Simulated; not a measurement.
Reaction (substitution at a C–C bond): `Cc1ccco1` + `NC(F)S` → `CSC(N)F` + furan

Isolated molecules relaxed with PBE0-D4/def2-TZVP; ΔE leaves out vibrations. CCSD(T)/CBS adds triple-zeta CCSD(T) − MP2 to the extrapolated MP2 energy (def2 sets, frozen cores). Functionals use def2-TZVPP. Each species was taken in one conformer, which may not be the lowest.

| level | ΔE (kJ/mol) |
| --- | --- |
| PBE-D4 | 10.9 |
| r2SCAN-D4 | 11.3 |
| r2SCAN | 11.2 |
| CCSD/CBS(def2) | 10.6 |

**Question.** What does CCSD(T)/CBS give? (An estimate is asked.)

**Answer.** The program gave: +9.4 kJ/mol. The listed levels differ from it by 1.5, 1.9, 1.8, 1.2 kJ/mol.

Largest T1 diagnostic among the species: 0.013.

In def2-TZVPP, CCSD(T) changes the Hartree–Fock value by −3.2 kJ/mol (the triples alone add −1.2 kJ/mol) and MP2 changes it by −4.4 kJ/mol.

CCSD(T)/CBS has its own doubt, a few kJ/mol and more with outer-core shells, so smaller differences from it don't rank the levels.

Wall-clock times of runs on species here: PBE0-D4/def2-TZVP vibrational analysis (3 runs), 82 s to 4.6 min each. They ran on 2 threads of AMD EPYC 7R13 or Arm Neoverse V2 (where recorded), plus one NVIDIA H100 GPU for one of the runs. Some shared hosts and GPUs; development build.
